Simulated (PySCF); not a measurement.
fluorochloroethylene, C2H2ClF, SMILES C=C(F)Cl, point group Cs.

Level: B3LYP/pcSseg-1 in PySCF (density fitting, grid level 2); geometry and Hessian at that level, cubic constants and property derivatives from steps of ±0.6 along each species' dimensionless normal coordinates, second-order vibrational perturbation theory. The parent has the commonest isotopes.

Equilibrium geometry (Å):

```csv
atom,x,y,z
C1,-0.7360,-0.2118,0.0397
C2,0.5049,0.2250,-0.0771
F3,0.8037,1.4628,-0.4786
Cl4,1.9379,-0.7006,0.2596
H5,-1.5579,0.4554,-0.1984
H6,-0.9402,-1.2228,0.3685
```

(1) Give the equilibrium and ground-state rotational constants (MHz) of parent; ²H at 6; ¹³C at 2; ¹³C at 1, ²H at 6; ²H at 5; ¹³C at 1; ³⁷Cl at 4, ²H at 6.

(2) How is the parent's vibrational correction B0 − Be made up?

(3) And its quartic centrifugal distortion constants from the harmonic force field?

(4) Which nuclear quadrupole couplings χaa, χbb, χcc (MHz) does the parent show, at equilibrium and averaged?

Results:

(1) 
```
           species      Ae      Be      Ce      A0      B0      C0  Δ0 (u Å²)  harmonic ZPE (cm⁻¹)
            parent   10643    5004  3403.7   10592  4983.5  3384.5      0.197                 7652
           ²H at 6  9668.5  4976.8  3285.6  9622.7  4956.4  3267.1      0.201                 6966
          ¹³C at 2   10640    4992  3397.8   10589    4972  3378.9      0.197                 7603
 ¹³C at 1, ²H at 6  9429.3  4902.5  3225.5  9385.6  4882.1  3207.4      0.204                 6924
           ²H at 5   10367  4754.1  3259.4   10322  4733.8  3241.3      0.197                 6972
          ¹³C at 1   10321  4932.3  3337.4   10272  4911.7  3318.5      0.200                 7611
³⁷Cl at 4, ²H at 6    9668    4832  3221.8  9622.2  4812.4  3203.8      0.203                 6960
```

Δ0 = Ic − Ia − Ib from the ground-state constants.

(2) 
```json
{"axis": "a", "harmonic": "23.5", "Coriolis": "-4.26", "cubic": "-70.9", "total (MHz)": "-51.7"}
{"axis": "b", "harmonic": "8.93", "Coriolis": "-0.983", "cubic": "-28.5", "total (MHz)": "-20.5"}
{"axis": "c", "harmonic": "1.76", "Coriolis": "-0.584", "cubic": "-20.4", "total (MHz)": "-19.2"}
```

(3) Asymmetric top, A reduction, Ir representation: ΔJ = 1.37 kHz, ΔJK = 4.8 kHz, ΔK = 4.75 kHz, δJ = 0.466 kHz, δK = 5.2 kHz.

(4) 35Cl at 4: -78.5, 41.8, 36.7 and -78.2, 41.8, 36.5.

The PySCF run behind this (6 atoms in its input) took 13 min of wall time on one thread of Arm Neoverse V1, with a peak memory of 0.46 GiB. The host was shared with other jobs.
